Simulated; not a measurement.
Reactions of C$_{4}$H$_{7}$N, SMILES `NC1C=CC1`.

Computed with an electronic-structure code on PBE0-D4/def2-TZVP structures; ΔE is electronic, products minus reactants. CCSD(T)/CBS adds triple-zeta CCSD(T) − MP2 to the extrapolated MP2 energy (def2 sets, frozen cores). This one scheme is used for every species, atoms too. For atomizations the MP2-based limit and the directly extrapolated one differ by several kJ/mol either way, and by 10 to 25 for some Ge, Se and Sn compounds, so smaller differences from it don't rank the levels. No spin–orbit coupling; open shells (•) take unrestricted orbitals. Spin–orbit coupling would lower the free atoms: a little for C. Each species was taken in one conformer, which may not be the lowest.

(1) Order these by ΔE at CCSD(T)/CBS, lowest first. (An estimate is asked.)
A. `NC1C=CC1` → `CCC1=NC1`
B. `NC1C=CC1` + HCl → `ClC1C=CC1` + NH₃
C. `NC1C=CC1` → `C=NC(=C)C`
D. `NC1C=CC1` → `C=C=C(C)N`
E. `NC1C=CC1` → `CC=C=CN`
F. `NC1C=CC1` → `CC#CNC`
G. `NC1C=CC1` → 4 C• + 7 H• + N•

Largest T1 diagnostic: 0.012, for `C=NC(=C)C`.

Answers

(1) C (-40.1 kJ/mol), B (-14.5 kJ/mol), D (-0.9 kJ/mol), E (+7.2 kJ/mol), A (+22.0 kJ/mol), F (+44.2 kJ/mol), G (+4887.1 kJ/mol).

Wall times of runs on species here (2 to 12 atoms): PBE0-D4/def2-TZVP relaxation (9 runs), 0.65 to 42 s each; PBE0-D4/def2-TZVP vibrational analysis (7 runs), 1.5 s to 2.8 min each. They ran on 2 to 4 threads of various AMD EPYC, Arm Neoverse and Intel Xeon processors (where recorded). Some hosts were shared, so the times are rough. The program was a development build.
